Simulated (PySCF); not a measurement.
A mixed set of molecules.

All values: wB97X-D/def2-SVPD (PySCF) at PBE0-D3(BJ)/def2-SVP geometries, gas phase, one conformer each. Core orbitals are frozen in the response; Δα² is half the sum of the squared differences of the principal polarisabilities. The calculation is non-relativistic, for germanium and arsenic too.

(1) Rank by vertical ionisation energy (ΔSCF), lowest first.
A. `CC(=O)O`
B. `[SiH3]N([SiH3])c1cccs1`
C. `[GeH3][NH][GeH2][CH]1CC1`
D. `C#CCCl`

(2) Rank by HOMO–LUMO gap, highest first.
A. `[GeH3][NH][GeH2][CH]1CC1`
B. `[SiH3]N([SiH3])c1cccs1`
C. `[H]B([H])([H])<-[AsH3]`
D. `[H]B([H])([H])<-N(C)C`

(3) Rank by dipole moment, highest first.
A. `[CH3:1][C:2](=[O:3])[OH:4]` with C1–C2–O4–H -179°
B. `[SiH3]N([SiH3])c1cccs1`
C. `[H]B([H])([H])<-N(C)C` (B(NHMe2)H3)
D. B(AsH3)H3 (`[H]B([H])([H])<-[AsH3]`)
E. `[GeH3:1][NH:2][GeH2:3][CH:4]1[CH2:5][CH2:6]1` with Ge1–N2–Ge3–C4 -95°, N2–Ge3–C4–C5 -83°

Results:

(1) B (7.67 eV), C (8.73 eV), D (10.59 eV), A (10.87 eV).

(2) C (12.02 eV), D (11.39 eV), A (10.42 eV), B (9.10 eV).

(3) C (5.22 D), D (3.99 D), A (1.83 D), E (1.12 D), B (0.66 D).

All values together:

| SMILES | formula | μ (D) | HOMO (eV) | LUMO (eV) | α (Å³) | Δα (Å³) | electrons | α per electron (Å³) | ΔSCF removal energy (eV) |
| --- | --- | --- | --- | --- | --- | --- | --- | --- | --- |
| [SiH3]N([SiH3])c1cccs1 | C4H9NSSi2 | 0.66 | -7.71 | 1.39 | 18.49 | 8.61 | 84 | 0.220 | 7.67 |
| [GeH3][NH][GeH2][CH]1CC1 | C3H11Ge2N | 1.12 | -8.70 | 1.72 | 15.28 | 4.70 | 100 | 0.153 | 8.73 |
| [H]B([H])([H])<-[AsH3] | AsBH6 | 3.99 | -10.51 | 1.51 | 7.83 | 2.50 | 44 | 0.178 | – |
| [H]B([H])([H])<-N(C)C | C2H10BN | 5.22 | -9.60 | 1.79 | 8.07 | 0.98 | 34 | 0.237 | – |
| CC(=O)O | C2H4O2 | 1.83 | -10.21 | 1.90 | 4.95 | 1.60 | 32 | 0.155 | 10.87 |
| C#CCCl | C3H3Cl | 1.81 | -10.09 | 1.24 | 7.35 | 4.17 | 38 | 0.194 | 10.59 |

Conformers: `[GeH3:1][NH:2][GeH2:3][CH:4]1[CH2:5][CH2:6]1` with Ge1–N2–Ge3–C4 -95°, N2–Ge3–C4–C5 -83°; `[CH3:1][C:2](=[O:3])[OH:4]` with C1–C2–O4–H -179°.

A dash marks a removal energy that wasn't run or isn't settled.

Q: How closely does the mean polarisability follow the number of electrons in this set?

A: The correlation coefficient is 0.92; α per electron runs from 0.153 to 0.237 Å³.

Cost: 6 timed runs behind this (TDDFT wB97X-D/def2-SVPD; inputs of 7 to 17 atoms) took 5.9 s to 2.3 min of wall time each (median 37 s), on one thread of AMD EPYC or Arm Neoverse V1 (where recorded). Some hosts were shared with other jobs, which can slow a run.
